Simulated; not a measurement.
The input, for the program:

```yaml
crystal:
  periodic: [false, false, false]
  atoms:
    - {symbol: Si, position_ang: [0.000000, 0.000000, 1.849006]}
    - {symbol: Al, position_ang: [0.000000, 0.000000, -1.715888]}
    - {symbol: H, position_ang: [0.000000, 2.080096, -2.794290]}
    - {symbol: H, position_ang: [0.000000, -2.080096, -2.794290]}
basis:
  gaussian: {orbitals: 6-31G}
magnetization: {spin_polarized: false, initial_magnetization: 3}
correlation: {method: fic_mrcisd_q, electrons: outside_noble_gas, active_space: {window: {electrons: 5, orbitals: 5}, states: [{multiplicity: 5, weights: [-1, 1]}]}}
scf: {lower_state_search: light}
```

```sh
$ dft run in.yaml --threads 1 --pin off --events-out ev --progress --plain --max-ram 2393MiB
```

(1) One thing in this input was set wrong on purpose, beside settings that are merely unusual. What is the gravest fault, and what does the program do?

Answers

(1) Impossible set of states or weights. How the run ends: refused.
```
Error: set 0 asks for 2 states and needs as many positive weights; it has [-1.0, 1.0]
```

Run time: the run behind this (4 atoms in its input) lasted 0.03 s of wall time on one thread of Arm Neoverse N1. The host was shared with other jobs. The program was a development build.
